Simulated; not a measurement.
We consider cubic ReO3, described by RPBE (plane waves, PAW).

Input:

Input:
```yaml
crystal:
  lattice:
    - [3.7679193975, 0.0, 0.0]
    - [0.0, 3.7679193975, 0.0]
    - [0.0, 0.0, 3.7679193975]
  atoms:
    - { symbol: Re, position: [0.0, 0.0, 0.0] }
    - { symbol: O, position: [0.5, 0.0, 0.0] }
    - { symbol: O, position: [0.0, 0.5, 0.0] }
    - { symbol: O, position: [0.0, 0.0, 0.5] }
basis:
  ecutwfc: 520
  ecutrho_ratio: 4
  xc_grid: 2
kpoints:
  mp_grid: { grid: [14, 14, 14] }
hamiltonian:
  xc: rpbe
  dispersion: none
  pseudopotentials: { kind: paw }
scf:
  occupations: { method: fermi_dirac, width: 0.05 }
  convergence: { dr2_threshold: 0.0000000004 }
output:
  forces: true
  stress: true
  eigenvalues: true
```

From the output:

```
Crystal: 4 atoms, lattice volume = 53.494 Å³
Basis set: ecut = 520 eV, 1419 PW (Γ), exchange–correlation on 60×60×60 points (8 copies of the dense FFT grid, shifted against one another)
Bands: 21, of which v1, the nominal top of the filled ones, is band 17 counted from 1 (16 counted from 0)
Symmetry: 48 space group operations
Space group: Pm-3m (ITA 221), of the structure as read, at distance tolerance 3.8e-5 Å
k-points: 120 of 2744
Functional: x = rpbe, c = pbe(β = 0.06672455060314922)
SCF iter   1: F=—  HF=-12587.925724 eV  |F-HF|=—  |Δ(HF+E_count)|=         —  Δρ=4.34e-3  dr2=1.09e-2
SCF iter   2: F=—  HF=-12587.924209 eV  |F-HF|=—  |Δ(HF+E_count)|=   1.52e-3  Δρ=1.09e-3  dr2=2.74e-4
  ...
SCF iter   6: F=—  HF=-12587.924372 eV  |F-HF|=—  |Δ(HF+E_count)|=   1.01e-8  Δρ=1.66e-6  dr2=1.35e-9
SCF iter   7: F=-12587.924372 eV  HF=-12587.924372 eV  |F-HF|=9.09e-12  |Δ(HF+E_count)|=  7.00e-10  Δρ=9.72e-8  dr2=2.22e-12
SCF 1 converged in 7 iterations: F = -12587.924372 eV  dr2 = 2.22e-12
SCF converged after 7 iterations
Free energy (F): -12587.924372 eV
Internal energy: -12587.912728 eV  (E = F + TS)
E sigma→0 (E₀):  -12587.918550 eV
Fermi energy:    8.142459 eV
--- Forces (eV/Å), atoms counted from 1 ---
  atom   1  Re    -0.00000000     0.00000000    -0.00000000
  atom   2  O      0.00000000    -0.00000000     0.00000000
  atom   3  O      0.00000000     0.00000000     0.00000000
  atom   4  O      0.00000000     0.00000000     0.00000000
--- Stress (GPa, compression-positive) ---
        4.873697       0.000000       0.000000
        0.000000       4.873697       0.000000
        0.000000       0.000000       4.873697
  P = ⅓ Tr σ = 4.8737 GPa (48.737 kbar)
```

The cell is one volume of an energy–volume scan, off the minimum.

The PAW data were made under PBE.

Cost on a shared machine: around 5 core-seconds (rough).

The program is an electronic-structure code.
